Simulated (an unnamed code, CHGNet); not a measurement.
# C axis length of HgS (P3₂21, No. 154) at several levels of theory

No measured value is used here.

| level (code) | value (Å) |
|---|---|
| CHGNet 0.3.0 | 9.918 |
| LDA (unnamed code) | [?] |
| PBE (unnamed code) | 9.761 |
| PBE+SOC (unnamed code) | 9.741 |
| PBE-D3(BJ) (unnamed code) | 9.504 |
| rVV10 (unnamed code) | 9.676 |
| HSE06 (unnamed code) | [?] |

**Question.** Complete the blanks.

**Answer.** 
- LDA (unnamed code), value (Å): 9.284
- HSE06 (unnamed code), value (Å): 9.712

Density-functional levels without +SOC have no spin–orbit coupling. With CHGNet, PBE, PBE+SOC and HSE06, the cell's volume is over a tenth larger than the published one. Cinnabar's helical chains are held together weakly, and PBE and HSE06 have no dispersion term. Cutoffs and k meshes differ between the levels. The unnamed code's density-functional and Hartree–Fock values are scalar-relativistic unless marked +SOC, with PAW data made under PBE.

Machine-learned potentials (CHGNet 0.3.0) are trained on DFT data: a solid inside that data is no test of them.
